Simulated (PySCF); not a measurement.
Isomers of C4H5F. Method used: PySCF, PBE0-D3(BJ)/def2-SVP geometry optimisation, gas phase. Energies are electronic, without zero-point or thermal terms, for one conformer each. No frequencies were run at this level. Point groups hold within 0.08 Å.

Question: Rank from lowest to highest electronic energy at this level (kcal/mol).
A. `FC1=CCC1`
B. `F[C@H]1C=CC1`
C. `[F:1][CH2:2][C:3]1=[CH:4][CH2:5]1` with F1–C2–C3–C4 0°
D. `C1C(C1)=CF`

Answer: A (0.0), B (4.2), D (11.8), C (28.8).

As drawn, the lowest has a four-membered ring, which the highest lacks; the highest has a three-membered ring, which the lowest lacks.

```
      SMILES      E (Eh)  E rel (kcal/mol)  dipole (D)  point group      A, B, C (MHz)
    FC1=CCC1  -254.75167               0.0        1.33           Cs  12324, 4519, 3453
F[C@H]1C=CC1  -254.74490               4.2        1.78            –  11159, 4832, 3782
    FC=C1CC1  -254.73289              11.8        1.58           Cs  15944, 3164, 2738
    FCC1=CC1  -254.70572              28.8        1.14           Cs  16001, 3151, 2727
```

Q: How do the relative energies change in single points at PBE0/pcSseg-1 (no added dispersion term) on the same geometries?

A: 
```csv
SMILES,PBE0-D3(BJ)/def2-SVP (kcal/mol),PBE0/pcSseg-1 (kcal/mol),shift
FC1=CCC1,0.0,0.0,0.0
F[C@H]1C=CC1,4.2,3.2,-1.0
FC=C1CC1,11.8,10.9,-0.9
FCC1=CC1,28.8,27.5,-1.3
```

Each column counts from its own lowest isomer. The order is unchanged; the largest shift is 1.3 kcal/mol.

Wall-clock times with 10 atoms in the input: PBE0/pcSseg-1 NMR shielding (3 runs), 5.3 to 6.4 s each; PBE0-D3(BJ)/def2-SVP geometry optimisation (4 runs), 9.5 to 17 s each. They ran on one thread (processor not recorded). This isn't a like-for-like benchmark.
